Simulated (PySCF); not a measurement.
# BSiH3 (SMILES B[SiH]) at 3 levels

Aim: a comparison of 3 runs (U-r2SCAN/STO-3G, UB3LYP/STO-3G, UM06-2X/STO-3G) of BSiH3. Input form: a Python script.

Program for the calculation: PySCF 2.14.0.

8 further runs of the same task are left out: 8 set aside as unsound or not needed.

### Step 1. Starting point

The species is BSiH3 (5 atoms), meant as a triplet with charge 0. SMILES: `B[SiH]`. The B1–H4 distance was set to 2.117 Å, away from the relaxed value. At this shape a bond of the SMILES string is far longer than usual.

Bond lengths: B1–Si2 1.878 Å, B1–H3 1.179 Å, Si2–H5 1.476 Å. Angles: B1–Si2–H5 134.9°, Si2–B1–H3 120.6°.

### Step 2. A single-point energy at U-r2SCAN/STO-3G (run 1)

File geometry.xyz:

```xyz
5
BH3Si
B     -0.582999     0.149116     0.219969
Si     0.384511     1.686736    -0.257141
H     -1.679959     0.236536     0.642819
H      0.263590    -1.779740     0.010050
H      0.109771     3.136486    -0.242501
```

File job.py:

```python
from pyscf import gto, dft

mol = gto.Mole()
mol.atom = 'geometry.xyz'
mol.basis = 'sto-3g'
mol.verbose = 4
mol.max_memory = 1860
mol.spin = 2
mol.build()

mf = dft.UKS(mol)
mf.xc = 'r2scan'
mf.grids.level = 5
mf.conv_tol = 1e-10
mf.kernel()
if not mf.converged:
    mf = mf.newton().run(mf.mo_coeff, mf.mo_occ)

energy = mf.e_tot
print('E(%s) = %.9f' % ('R2SCAN', energy))
```

On the command line:

```bash
$ OMP_NUM_THREADS=1 python job.py
```

The program printed:

```text
PySCF version 2.14.0

[... 57 lines left out ...]
WARN: HOMO -0.117315515781925 >= LUMO -0.137373763934752
[... 79 lines left out ...]
SCF not converged.
SCF energy = -312.117621866929 after 50 cycles  <S^2> = 2.003829  2S+1 = 3.0025516
[... 63 lines left out ...]
converged SCF energy = -312.121490269583  <S^2> = 2.2805627  2S+1 = 3.1815485
E(R2SCAN) = -312.121490270
```

Run time: 39 s. Hardware: 1 thread of Arm Neoverse V1, shared host; peak memory 0.46 GiB.

### Step 3. A single-point energy at UB3LYP/STO-3G (run 2)

File input.py:

```python
from pyscf import gto, dft

mol = gto.M(
    atom='''
B     -0.582999     0.149116     0.219969
Si     0.384511     1.686736    -0.257141
H     -1.679959     0.236536     0.642819
H      0.263590    -1.779740     0.010050
H      0.109771     3.136486    -0.242501
''',
    basis='sto-3g',
    max_memory=1860,
    spin=2,
    verbose=3,
)

ks = dft.UKS(mol)
ks.xc = 'b3lyp'
ks.grids.level = 5
ks.conv_tol = 1e-10
ks.kernel()
if not ks.converged:
    ks = ks.newton().run(ks.mo_coeff, ks.mo_occ)

e_final = ks.e_tot
print('Final energy', e_final)
```

On the command line:

```bash
$ OMP_NUM_THREADS=1 python input.py
```

The program printed:

```text
WARN: HOMO -0.107701635360717 >= LUMO -0.123178271655179

converged SCF energy = -312.170098735807  <S^2> = 2.1586116  2S+1 = 3.1039405
Final energy -312.17009873580685
```

Run time: 6.3 s. Hardware: 1 thread of Arm Neoverse V1, shared host; peak memory 0.2 GiB.

### Step 4. The energy at UM06-2X/STO-3G (run 3)

File calc.py:

```python
from pyscf import gto, dft

mol = gto.M(
    atom='''
B     -0.582999     0.149116     0.219969
Si     0.384511     1.686736    -0.257141
H     -1.679959     0.236536     0.642819
H      0.263590    -1.779740     0.010050
H      0.109771     3.136486    -0.242501
''',
    spin=2,
    basis='sto-3g',
    max_memory=1860,
    verbose=3,
)

myscf = dft.UKS(mol, xc='m06-2x')
myscf.conv_tol = 1e-10
myscf.grids.level = 5
myscf.kernel()
if not myscf.converged:
    myscf = myscf.newton().run(myscf.mo_coeff, myscf.mo_occ)

e_final = myscf.e_tot
print('E = %.10f Eh' % e_final)
```

On the command line:

```bash
$ OMP_NUM_THREADS=1 python calc.py
```

The program printed:

```text
WARN: HOMO -0.0882080326173904 >= LUMO -0.0989233254538916

SCF not converged.
SCF energy = -312.147979054021 after 50 cycles  <S^2> = 2.3788915  2S+1 = 3.2427714
converged SCF energy = -312.15944168981  <S^2> = 2.3080648  2S+1 = 3.1987903
E = -312.1594416898 Eh
```

Wall time 38 s (1 thread of Arm Neoverse V1, shared host); peak memory 0.47 GiB.

### Step 5. The series

| run | level | energy (Eh) | dipole moment (D) | HOMO energy (eV) | LUMO energy (eV) | wall time |
| --- | --- | --- | --- | --- | --- | --- |
| 1 | U-r2SCAN/STO-3G | -312.121490 | 2.45 | -2.61 | -0.12 | 39 s |
| 2 | UB3LYP/STO-3G | -312.170099 | 2.51 | -3.26 | 0.08 | 6.3 s |
| 3 | UM06-2X/STO-3G | -312.159442 | 2.38 | -4.46 | 2.07 | 38 s |

### Step 6. Outcome

| quantity | value |
| --- | --- |
| run 3: total energy | -312.15944 Eh |
| run 3: dipole moment | 2.38 D |
| run 3: HOMO energy (highest over α and β) | -4.46 eV |
| run 3: LUMO energy (lowest over α and β) | 2.07 eV |
| run 3: ⟨S²⟩ | 2.308 |

The dipole moment (its size) runs from 2.38 D (UM06-2X/STO-3G) to 2.51 D (UB3LYP/STO-3G). Totals of different functionals can't be ranked against each other. In runs 1, 2, 3 the basis is minimal, so the values are rough. Spin contamination of the reference: run 3 ⟨S²⟩ = 2.31, run 1 ⟨S²⟩ = 2.28, run 2 ⟨S²⟩ = 2.16. All runs together took 83 s, the longest 39 s.
